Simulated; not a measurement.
The gradient vanishes at this geometry of C3H4 (drawn as C#CC).

```xyz
7

C      1.8152     0.0000     0.0000
C      0.5947     0.0000     0.0000
C     -0.7913     0.0000     0.0000
H      2.8840     0.0000     0.0000
H     -1.2978     1.0106     0.0000
H     -1.2978    -1.0106     0.0000
H     -1.9070     0.0000     0.0000
```
Charge 0, spin multiplicity 1.

Question: Minimum or saddle, according to PBE/def2-TZVP, restricted?

Answer: Saddle of order 4, 2804i, 950i, 736i, 366i cm⁻¹. Harmonic wavenumbers (cm⁻¹): 2804i, 950i, 736i, 366i, 326, 419 (the lowest ones). The lowest imaginary mode moves mainly H7, H5, H6. Stepping along it and relaxing lowers the energy by 119.3 kcal/mol: the bonds are kept (that point against this one: C–C 1.21/1.45 against 1.22/1.39 Å; sorted bond angles differing by up to 69°), and the point group is then C3v (minimum). At the first point all seven atoms lie in one plane (C2v), so the methyl group is pressed flat and highly strained. The 2804i mode moves its hydrogens out of that plane, and the large drop comes with the carbon becoming tetrahedral.
